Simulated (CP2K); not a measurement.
# UBLYP-D2/TZVP-MOLOPT-PBE-GTH (core potential, ngrids 4) run of BNH2 (SMILES B[N])

What is the vertical triplet–singlet gap of BNH2 at UBLYP-D2/TZVP-MOLOPT-PBE-GTH (core potential, ngrids 4)? 

Program for the calculation: CP2K 2026.2.

2 further runs of the same task are left out: 1 that didn't finish, 1 set aside as unsound or not needed.

### 1 The molecule

BNH2 has 4 atoms, charge 0, and is taken as a triplet. As SMILES, `B[N]`. The coordinates come from a GFN2-xTB relaxation.

Bond lengths: B1–N2 1.312 Å, B1–H3 1.184 Å, B1–H4 1.184 Å. Angles: N2–B1–H3 118.7°, N2–B1–H4 118.7°, H3–B1–H4 122.6°.

### 2 A single-point energy at UBLYP-D2/TZVP-MOLOPT-PBE-GTH (core potential, ngrids 4)

gas.inp

```
&FORCE_EVAL
    METHOD QS
    &DFT
        BASIS_SET_FILE_NAME BASIS_MOLOPT_UZH
        POTENTIAL_FILE_NAME GTH_POTENTIALS
        MULTIPLICITY 3
        UNRESTRICTED_KOHN_SHAM T
        &QS
            METHOD GPW
            EPS_DEFAULT 1.0E-10
        &END QS
        &MGRID
            CUTOFF 500
            REL_CUTOFF 40
            NGRIDS 4
        &END MGRID
        &POISSON
            PERIODIC NONE
            POISSON_SOLVER MULTIPOLE
        &END POISSON
        &SCF
            SCF_GUESS ATOMIC
            EPS_SCF 5.0E-07
            MAX_SCF 40
            &OT
                MINIMIZER DIIS
                PRECONDITIONER FULL_ALL
            &END OT
            &OUTER_SCF
                EPS_SCF 5.0E-07
                MAX_SCF 10
            &END OUTER_SCF
        &END SCF
        &XC
            &XC_FUNCTIONAL BLYP
            &END XC_FUNCTIONAL
            &VDW_POTENTIAL
                POTENTIAL_TYPE PAIR_POTENTIAL
                &PAIR_POTENTIAL
                    TYPE DFTD2
                    REFERENCE_FUNCTIONAL BLYP
                    R_CUTOFF 15
                &END PAIR_POTENTIAL
            &END VDW_POTENTIAL
        &END XC
        &PRINT
            &MOMENTS
                PERIODIC F
                REFERENCE COM
                MAX_MOMENT 1
            &END MOMENTS
            &MO_CUBES
                NLUMO 1
                NHOMO -1
                WRITE_CUBE F
            &END MO_CUBES
            &HIRSHFELD OFF
            &END HIRSHFELD
        &END PRINT
    &END DFT
    &SUBSYS
        &CELL
            ABC 9.1 8.1 8.7
            PERIODIC NONE
        &END CELL
        &COORD
            B     -0.035750     0.006580    -0.023930
            N      1.041780    -0.191660     0.697680
            H     -1.056920    -0.473990     0.334600
            H      0.050890     0.659060    -1.008340
        &END COORD
        &TOPOLOGY
            &CENTER_COORDINATES
            &END CENTER_COORDINATES
        &END TOPOLOGY
        &KIND B
            BASIS_SET TZVP-MOLOPT-PBE-GTH-q3
            POTENTIAL GTH-BLYP-q3
        &END KIND
        &KIND N
            BASIS_SET TZVP-MOLOPT-PBE-GTH-q5
            POTENTIAL GTH-BLYP-q5
        &END KIND
        &KIND H
            BASIS_SET TZVP-MOLOPT-PBE-GTH-q1
            POTENTIAL GTH-BLYP-q1
        &END KIND
    &END SUBSYS
&END FORCE_EVAL

&GLOBAL
    PROJECT_NAME gas
    RUN_TYPE ENERGY
    PRINT_LEVEL MEDIUM
&END GLOBAL
```

Launch:

```console
$ OMP_NUM_THREADS=1 cp2k.psmp -i gas.inp -o gas.out
```

Output, cut to the lines that bear on the results:

```text
CP2K| version string:                                       CP2K version 2026.2
[...]
 GLOBAL| Method name                                                        CP2K
[...]
 GLOBAL| Run type                                                         ENERGY
[...]
 DFT| Spin unrestricted (spin-polarized) Kohn-Sham calculation               UKS
 DFT| Multiplicity                                                             3
[...]
 DFT| Charge                                                                   0
[...]
 FUNCTIONAL| BECKE88:
 FUNCTIONAL| LYP:
[...]
 QS| Method:                                                                 GPW
[...]
 QS| Density cutoff [a.u.]:                                                250.0
[...]
 QS| Relative density cutoff [a.u.]:                                        20.0
[...]
                             - Atoms:                                          4
[...]
                             - Spherical basis functions:                     46
[...]
 Number of electrons:                                                          6
[...]
     1 OT DIIS     0.15E+00    1.6     0.08755606       -13.2465021827 -1.32E+01
[...]
    23 OT DIIS     0.15E+00    1.7     0.00000049       -13.7736886118 -4.30E-10
  *** SCF run converged in    23 steps ***
[...]
  Overlap energy of the core charge distribution:               0.00001185546526
  Self energy of the core charge distribution:                -33.73919949880059
  Core Hamiltonian energy:                                     10.34203793743361
  Hartree energy:                                              13.83867507341471
  Exchange-correlation energy:                                 -4.21423531718566
  Dispersion energy:                                           -0.00097866214023
  Total energy:                                               -13.77368861181291
[...]
                     Mulliken Population Analysis
 #  Atom  Element  Kind  Atomic population (alpha,beta) Net charge  Spin moment
       1     B        1         1.461499     1.274056     0.264446     0.187443
       2     N        2         3.414835     1.821233    -0.236067     1.593602
       3     H        3         0.561558     0.452157    -0.013715     0.109400
       4     H        3         0.562109     0.452554    -0.014664     0.109555
 # Total charge and spin        6.000000     4.000000    -0.000000     2.000000
[...]
  Dipole moment [Debye]
    X= -0.1144318E+01 Y=  0.2176221E+00 Z= -0.7610092E+00  Total=      1.3913875
[...]
 HOMO - LUMO gap [eV] :    1.279060
 ENERGY| Total FORCE_EVAL ( QS ) energy [hartree]            -13.773688611812906
[...]
```

Wall time 42 s (1 thread of Arm Neoverse V1, shared host); peak memory 0.97 GiB.

### 3 The singlet, same level

gas.inp

```
&global
 project_name gas
 run_type ENERGY
 print_level MEDIUM
&end global
&force_eval
 method QS
 &dft
  basis_set_file_name BASIS_MOLOPT_UZH
  potential_file_name GTH_POTENTIALS
  &qs
   method GPW
   eps_default 1.0E-10
  &end qs
  &mgrid
   cutoff 500
   rel_cutoff 40
   ngrids 4
  &end mgrid
  &poisson
   periodic NONE
   poisson_solver MULTIPOLE
  &end poisson
  &scf
   scf_guess ATOMIC
   eps_scf 5.0E-07
   max_scf 30
   &ot
    minimizer CG
    preconditioner FULL_ALL
   &end ot
   &outer_scf
    eps_scf 5.0E-07
    max_scf 8
   &end outer_scf
  &end scf
  &xc
   &xc_functional BLYP
   &end xc_functional
   &vdw_potential
    potential_type PAIR_POTENTIAL
    &pair_potential
     type DFTD2
     reference_functional BLYP
     r_cutoff 15
    &end pair_potential
   &end vdw_potential
  &end xc
  &print
   &moments
    periodic F
    reference COM
    max_moment 1
   &end moments
   &mo_cubes
    nlumo 3
    nhomo -1
    write_cube F
   &end mo_cubes
   &hirshfeld OFF
   &end hirshfeld
  &end print
 &end dft
 &subsys
  &cell
   abc 9.1 8.1 8.7
   periodic NONE
  &end cell
  &coord
   B     -0.035750     0.006580    -0.023930
   N      1.041780    -0.191660     0.697680
   H     -1.056920    -0.473990     0.334600
   H      0.050890     0.659060    -1.008340
  &end coord
  &topology
   &center_coordinates
   &end center_coordinates
  &end topology
  &kind B
   basis_set TZVP-MOLOPT-PBE-GTH-q3
   potential GTH-BLYP-q3
  &end kind
  &kind N
   basis_set TZVP-MOLOPT-PBE-GTH-q5
   potential GTH-BLYP-q5
  &end kind
  &kind H
   basis_set TZVP-MOLOPT-PBE-GTH-q1
   potential GTH-BLYP-q1
  &end kind
 &end subsys
&end force_eval
```

Launch:

```console
$ OMP_NUM_THREADS=1 cp2k.psmp -i gas.inp > gas.out 2>&1
```

Output, cut to the lines that bear on the results:

```text
CP2K| version string:                                       CP2K version 2026.2
[...]
 GLOBAL| Method name                                                        CP2K
[...]
 GLOBAL| Run type                                                         ENERGY
[...]
 DFT| Spin restricted Kohn-Sham (RKS) calculation                            RKS
 DFT| Multiplicity                                                             1
[...]
 DFT| Charge                                                                   0
[...]
 FUNCTIONAL| BECKE88:
 FUNCTIONAL| LYP:
[...]
 QS| Method:                                                                 GPW
[...]
 QS| Density cutoff [a.u.]:                                                250.0
[...]
 QS| Relative density cutoff [a.u.]:                                        20.0
[...]
                             - Atoms:                                          4
[...]
                             - Spherical basis functions:                     46
[...]
 Number of electrons:                                                         10
[...]
     1 OT CG       0.15E+00    0.8     0.22106641       -13.1839570626 -1.32E+01
[...]
    22 OT CG       0.53E-01    0.8     0.00000049       -13.8041130261 -6.47E-12
  *** SCF run converged in    22 steps ***
[...]
  Overlap energy of the core charge distribution:               0.00001185546526
  Self energy of the core charge distribution:                -33.73919949880059
  Core Hamiltonian energy:                                     10.07177586539150
  Hartree energy:                                              13.98918700611165
  Exchange-correlation energy:                                 -4.12490959215475
  Dispersion energy:                                           -0.00097866214023
  Total energy:                                               -13.80411302612716
[...]
  Dipole moment [Debye]
    X= -0.1637354E+01 Y=  0.3024622E+00 Z= -0.1097543E+01  Total=      1.9942450
[...]
 WARNING : did not converge in ot_eigensolver
 number of iterations          299  exceeded maximum
 current gradient / target gradient   8.1251178546654567E-004  /    1.0000000000000001E-005
[...]
 HOMO - LUMO gap [eV] :    1.876862
 ENERGY| Total FORCE_EVAL ( QS ) energy [hartree]            -13.804113026127160
[...]
```

Wall time 30 s (1 thread of Arm Neoverse V1, shared host); peak memory 0.76 GiB.

### 4 What came out

Level: UBLYP-D2/TZVP-MOLOPT-PBE-GTH (core potential, ngrids 4).

```
                                        quantity         value
                           triplet: total energy  -13.77369 Eh
                          triplet: dipole moment        1.39 D
     triplet: HOMO energy (highest over α and β)      -6.38 eV
                      triplet: dispersion energy  -2.57 kJ/mol
                                   triplet: ⟨S²⟩         2.005
                           singlet: total energy  -13.80411 Eh
                          singlet: dipole moment        1.99 D
                            singlet: HOMO energy      -7.35 eV
                            singlet: LUMO energy      -5.48 eV
                          singlet: HOMO–LUMO gap       1.88 eV
                      singlet: dispersion energy  -2.57 kJ/mol
vertical energy of the singlet above the triplet     -0.828 eV
```

At this shape the singlet lies 0.83 eV (19.1 kcal/mol) below the triplet.
